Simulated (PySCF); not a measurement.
**Dipole moment and polarisability of `C[C@@H]1C[C@@H]1C`**

Compound: C5H10.
Structure used (GFN2-xTB), in Å, numbered top down from 1:
```
atom  x, y, z in Å
C1     1.6236    0.3437   -0.2907
C2     0.6867    0.0213    0.8463
C3    -0.1367   -1.2338    0.8251
C4    -0.8070    0.1032    0.6975
C5    -1.4618    0.5126   -0.5979
H6     2.6159   -0.0524   -0.0797
H7     1.2770   -0.0908   -1.2241
H8     1.7088    1.4214   -0.4231
H9     1.0800    0.3220    1.8116
H10   -0.0819   -1.8474   -0.0619
H11   -0.2580   -1.8006    1.7358
H12   -1.3476    0.4553    1.5695
H13   -2.5137    0.2308   -0.5890
H14   -0.9896    0.0312   -1.4495
H15   -1.4000    1.5914   -0.7344
```

Level: wB97X-D/def2-SVPD (PySCF), static field, nuclei fixed, core orbitals frozen in the response. The polarisability tensor in these axes (au):

```
x   63.29 -0.05  0.64
y   -0.05 57.07 -2.98
z    0.64 -2.98 55.33
```

Task: Diagonalise the tensor; give its mean and Δα, where Δα² is half the sum of the squared differences of the eigenvalues.

Result: Principal values 53.08, 59.26 and 63.35 au; mean 58.56 au = 8.68 Å³ = 9.66 × 10⁻⁴⁰ C²·m²/J; Δα = 8.96 au (15 % of the mean).

Task: What is the dipole moment?

Result: 0.12 D at this geometry.

Task: Directions of the eigenvectors, and the extent of the frame along each?

Result: Largest value along (0.99, -0.05, 0.10), where the nuclei span 5.16 Å; middle along (0.10, 0.80, -0.59), 4.06 Å; least along (-0.05, 0.60, 0.80), 2.74 Å. The response follows the extents in order.

Task: Rayleigh depolarisation ratio (linearly polarised light, static tensor)?

Result: ρ = 3Δα²/(45ᾱ² + 4Δα²) = 240.8/(154338 + 321.1) = 0.00156.

Task: Estimate the molar refractivity from the static electronic polarisability.

Result: Lorentz–Lorenz: R = (4π/3)N_A α = 2.5225 cm³/(mol·Å³) × 8.68 Å³ = 21.9 cm³/mol, in the limit of long wavelengths.

Task: Give the eigenvalues of the traceless quadrupole moment Θ = ½Σq(3rr − r²1), origin at the centre of nuclear charge.

Result: -0.78, -0.50, 1.28 D·Å. The values depend on the origin, since the dipole doesn't vanish. The electronic extent ⟨r²⟩ about the same centre is 458 bohr², a root-mean-square distance of 1.79 Å for the 40 electrons.

Isolated species at its GFN2-xTB geometry, gas phase.

The TDDFT wB97X-D/def2-SVPD run behind this (15 atoms in its input) needed 21 s of wall time on one thread (processor not recorded).
